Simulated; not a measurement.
Input (PBE0/def2-QZVPP): A basis named .json is the Basis Set Exchange file of that set.

Input:
```yaml
crystal:
  periodic: [false, false, false]
  atoms:
    - {symbol: C, position_ang: [0.00870368, 0.24236856, 1.01481407]}
    - {symbol: C, position_ang: [-0.00086318, 0.31258279, -0.29157606]}
    - {symbol: Cl, position_ang: [0.01236969, -0.93835860, 2.16987396]}
    - {symbol: Cl, position_ang: [-0.01462855, -1.09299102, -1.31673384]}
    - {symbol: Cl, position_ang: [-0.00050837, 1.83548443, -1.10840059]}
basis:
  gaussian:
    orbitals: def2-QZVPP.json
hamiltonian:
  xc: {name: PBE0}
magnetization: {spin_polarized: true, initial_magnetization: 1}
```

Output:

```
WARN dft: RAYON_NUM_THREADS=4 ignored (pool sized by the plan → 4); use --threads N
Functional definition: PBE0
integrals: 0.37 GiB planned
1432 factors; their error is unknown
mean field: 3.50 GiB planned
mean field evaluation 1: about -39622.1843 eV, gradient 3.2e1 eV
mean field evaluation 2: about -39614.3793 eV, gradient 5.1e1 eV
mean field evaluation 4: about -39627.1256 eV, gradient 2.5e0 eV
mean field evaluation 8: about -39627.1598 eV, gradient 9.8e-2 eV
mean field evaluation 16: about -39627.2051 eV, gradient 1.8e-3 eV
mean field -39627.20506470 eV, -1456.2729258436 hartree, gradient 1.5e-5 eV, S^2 0.765916; 0 other end points of the search recorded, 0 dependent functions left out
reference -39627.20509439 eV, -1456.2729269345 hartree; 32, 31 occupied and 292, 293 virtual orbitals, 1432 factors
Total energy: -39627.20509439 eV, -1456.2729269345 hartree
```
